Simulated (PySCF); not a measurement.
Gas-phase reaction: 2 Al(CH₃)₂OH + 2 C₃H₇ (i-propyl) → 2 Al(CH₃)₃ + 2 H₂O + C₄H₆ (butadiene)

Energies from PySCF, thermal terms from the rigid-rotor harmonic-oscillator model, ideal gas at 1 bar. † marks an energy on the PBE0/def2-TZVP geometry and frequencies; other levels use their own. MP2 freezes the core. 6-31G* has spherical d functions here. Open shells (unrestricted): C₃H₇ (i-propyl) (multiplicity 2); the rest are closed-shell singlets. B3LYP is the form with VWN-RPA correlation. Methyl groups turn as free rotors in Al(CH₃)₂OH, Al(CH₃)₃. Al(CH₃)₂OH: computed as isolated molecules; such fragments, hydroxides, amides, oligomers or adducts are transient or little studied in the gas. MP2 isn't extrapolated to the basis-set limit; its ΔH°(298 K) is 124.2 kJ in def2-SVP and 82.3 kJ in def2-TZVPP. The harmonic model lacks anharmonicity and excited electronic states, which grow with temperature; levels with a mode under 35 cm⁻¹ are left out. Internal rotation in C₃H₇ (i-propyl), C₄H₆ (butadiene) is treated as a harmonic vibration of one conformer, which makes the entropy rough.

| level | ΔE electronic, kJ | ΔH°(298 K), kJ | ΔS°(298 K), J/K | ΔG°(800 K), kJ |
|---|---|---|---|---|
| B3LYP/6-31G* | 173 | 162 | 74 | 103 |
| B3LYP/def2-TZVP† | 119 | 109 | 72 | 52 |
| BLYP/def2-TZVP† | 99 | 89 | 72 | 32 |
| MP2/def2-SVP† | 134 | 124 | 72 | 67 |
| PBE/def2-SVP | 149 | 140 | 73 | 82 |
| PBE/def2-TZVP† | 112 | 102 | 72 | 46 |
| PBE0/def2-QZVP† | 125 | 115 | 72 | 58 |
| PBE0/def2-TZVP | 136 | 127 | 72 | 70 |
| r2SCAN/def2-TZVP† | 159 | 149 | 72 | 92 |
| ωB97M-V/def2-TZVP† | 114 | 104 | 72 | 47 |
ΔH° is lowest at BLYP/def2-TZVP† and highest at B3LYP/6-31G*. No reference value is set beside these.
